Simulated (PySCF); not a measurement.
Species: propargylamine, C₃H₅N.
SMILES with atom numbers: `[CH:1]#[C:2][CH2:3][NH2:4]` (hydrogens: H5 on C1; H6, H7 on C3; H8, H9 on N4)

The same species was optimised twice, with GFN2-xTB and with PBE0-D3(BJ)/def2-SVP (PySCF), and the same property calculations (PySCF, gas phase) were run on both structures.

```json
{"coordinate": "C1–H5 (Å)", "GFN2-xTB": "1.049", "PBE0-D3(BJ)/def2-SVP": "1.074", "change": "+0.025"}
{"coordinate": "C1≡C2 (Å)", "GFN2-xTB": "1.197", "PBE0-D3(BJ)/def2-SVP": "1.212", "change": "+0.015"}
{"coordinate": "C2–C3 (Å)", "GFN2-xTB": "1.457", "PBE0-D3(BJ)/def2-SVP": "1.468", "change": "+0.011"}
{"coordinate": "C3–H6 (Å)", "GFN2-xTB": "1.096", "PBE0-D3(BJ)/def2-SVP": "1.103", "change": "+0.007"}
{"coordinate": "C3–H7 (Å)", "GFN2-xTB": "1.096", "PBE0-D3(BJ)/def2-SVP": "1.103", "change": "+0.007"}
{"coordinate": "C3–N4 (Å)", "GFN2-xTB": "1.458", "PBE0-D3(BJ)/def2-SVP": "1.451", "change": "-0.007"}
{"coordinate": "N4–H8 (Å)", "GFN2-xTB": "1.015", "PBE0-D3(BJ)/def2-SVP": "1.018", "change": "+0.003"}
{"coordinate": "N4–H9 (Å)", "GFN2-xTB": "1.015", "PBE0-D3(BJ)/def2-SVP": "1.018", "change": "+0.003"}
{"coordinate": "C1–C2–C3 (°)", "GFN2-xTB": "174.2", "PBE0-D3(BJ)/def2-SVP": "177.9", "change": "+3.7"}
{"coordinate": "H6–C3–H7 (°)", "GFN2-xTB": "108.3", "PBE0-D3(BJ)/def2-SVP": "105.2", "change": "-3.1"}
{"coordinate": "C2–C1–H5 (°)", "GFN2-xTB": "177.4", "PBE0-D3(BJ)/def2-SVP": "179.9", "change": "+2.5"}
{"coordinate": "C2–C3–N4 (°)", "GFN2-xTB": "114.0", "PBE0-D3(BJ)/def2-SVP": "115.9", "change": "+1.9"}
{"coordinate": "H8–N4–H9 (°)", "GFN2-xTB": "107.5", "PBE0-D3(BJ)/def2-SVP": "105.8", "change": "-1.7"}
{"coordinate": "N4–C3–H7 (°)", "GFN2-xTB": "108.0", "PBE0-D3(BJ)/def2-SVP": "108.9", "change": "+0.9"}
{"coordinate": "N4–C3–H6 (°)", "GFN2-xTB": "108.0", "PBE0-D3(BJ)/def2-SVP": "108.9", "change": "+0.9"}
{"coordinate": "C2–C3–H6 (°)", "GFN2-xTB": "109.2", "PBE0-D3(BJ)/def2-SVP": "108.7", "change": "-0.5"}
```

Rotational constants: A = 28306, B = 4786, C = 4299 MHz (GFN2-xTB) against A = 29945, B = 4592, C = 4171 MHz (PBE0-D3(BJ)/def2-SVP). Point groups within 0.08 Å: Cs and Cs.

On the GFN2-xTB structure: HOMO (eV) -7.11 [PBE0/pcSseg-1]; LUMO (eV) 0.94 [PBE0/pcSseg-1]; dipole (D) 0.81 [PBE0/pcSseg-1]; GIAO shielding of C1 (ppm) 109.4 [PBE0/pcSseg-1]; GIAO shielding of C2 (ppm) 96.1 [PBE0/pcSseg-1]; GIAO shielding of C3 (ppm) 151.3 [PBE0/pcSseg-1]; GIAO shielding of N4 (ppm) 221.9 [PBE0/pcSseg-1].

Task: What do these properties become on the PBE0-D3(BJ)/def2-SVP structure?

Result: 
```csv
property,level,on GFN2-xTB,on PBE0-D3(BJ)/def2-SVP,change
HOMO (eV),PBE0/pcSseg-1,-7.11,-7.23,-0.12
LUMO (eV),PBE0/pcSseg-1,0.94,0.82,-0.12
dipole (D),PBE0/pcSseg-1,0.81,0.85,+0.04
"energy, GFN2-xTB geometry as zero (kcal/mol)",PBE0/pcSseg-1,0.0,-0.4,-0.4
GIAO shielding of C1 (ppm),PBE0/pcSseg-1,109.4,108.2,-1.2
GIAO shielding of C2 (ppm),PBE0/pcSseg-1,96.1,95.9,-0.2
GIAO shielding of C3 (ppm),PBE0/pcSseg-1,151.3,150.2,-1.1
GIAO shielding of N4 (ppm),PBE0/pcSseg-1,221.9,224.8,+2.9
```

The heavy atoms differ by 0.040 Å rms after alignment. Among all bonds C1–H5 changes most (+0.025 Å). Changes are differences of the printed values. Neither structure is proved a minimum here.

Shape of the structure used: `[CH:1]#[C:2][CH2:3][NH2:4]`: H–N4–C3–C2 58°, H–N4–C3–C2 -58°.

Wall times with 9 atoms in the input: PBE0-D3(BJ)/def2-SVP geometry optimisation, 7.8 s; PBE0/pcSseg-1 NMR shielding (2 runs), 5 to 14 s each. They ran on one thread (processor not recorded). The times give a sense of scale, and aren't a controlled comparison.
